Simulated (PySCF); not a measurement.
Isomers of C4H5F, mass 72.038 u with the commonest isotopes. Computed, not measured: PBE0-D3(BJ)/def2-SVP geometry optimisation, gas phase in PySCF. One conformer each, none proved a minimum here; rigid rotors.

Task: Order these by rotational constant A, largest first.
A. `[F:1][CH2:2][C:3]1=[CH:4][CH2:5]1` with F1–C2–C3–C4 0°
B. `C[C@@H]1C=C1F`
C. `FC1=CCC1`
D. `[CH2:1]=[C:2]=[CH:3][CH2:4][F:5]` with C2–C3–C4–F5 -126°
E. `[CH2:1]=[CH:2][C:3](=[CH2:4])[F:5]` with C1–C2–C3–C4 180°

Result: D (21953 MHz), A (16001 MHz), C (12324 MHz), B (10589 MHz), E (10067 MHz).

Task: Order these by radius of gyration √(Σ m r²/M), largest first.
A. `FC1=CCC1`
B. `C[C@@H]1C=C1F`
C. `[F:1][CH2:2][C:3]1=[CH:4][CH2:5]1` with F1–C2–C3–C4 0°
D. `[CH2:1]=[C:2]=[CH:3][CH2:4][F:5]` with C2–C3–C4–F5 -126°
E. `[CH2:1]=[CH:2][C:3](=[CH2:4])[F:5]` with C1–C2–C3–C4 180°

Result: D (1.821 Å), C (1.618 Å), B (1.548 Å), E (1.528 Å), A (1.441 Å).

Task: Order these by dipole moment, largest first.
A. `C1CC1=CF`
B. `C[C@@H]1C=C1F`
C. `[CH2:1]=[C:2]=[CH:3][CH2:4][F:5]` with C2–C3–C4–F5 -126°
D. `FC1=CCC1`
E. `[F:1][CH2:2][C:3]1=[CH:4][CH2:5]1` with F1–C2–C3–C4 0°

Result: C (1.81 D), A (1.58 D), D (1.33 D), E (1.14 D), B (1.02 D).

```
       SMILES  point group  Ia (u·Å²)  Ib (u·Å²)  Ic (u·Å²)      κ  μa (D)  μb (D)  μc (D)
     FC1=CCC1           Cs      41.01     111.83     146.36  -0.76    1.30    0.26    0.00
    C=CC(=C)F           Cs      50.20     118.07     168.27  -0.64    0.38    1.23    0.00
      C=C=CCF           C1      23.02     226.51     228.12  -1.00    1.45    0.32    1.04
     FCC1=CC1           Cs      31.58     160.36     185.34  -0.94    0.66    0.93    0.00
     FC=C1CC1           Cs      31.70     159.73     184.60  -0.94    1.40    0.73    0.00
C[C@@H]1C=C1F           C1      47.73     133.63     164.01  -0.81    0.82    0.60    0.08
```

Timing: 6 timed runs behind this (PBE0-D3(BJ)/def2-SVP geometry optimisation; inputs of 10 atoms) took 8.3 to 42 s of wall time each (median 15 s), on one thread of Arm Neoverse V1 (where recorded). Some hosts were shared with other jobs.
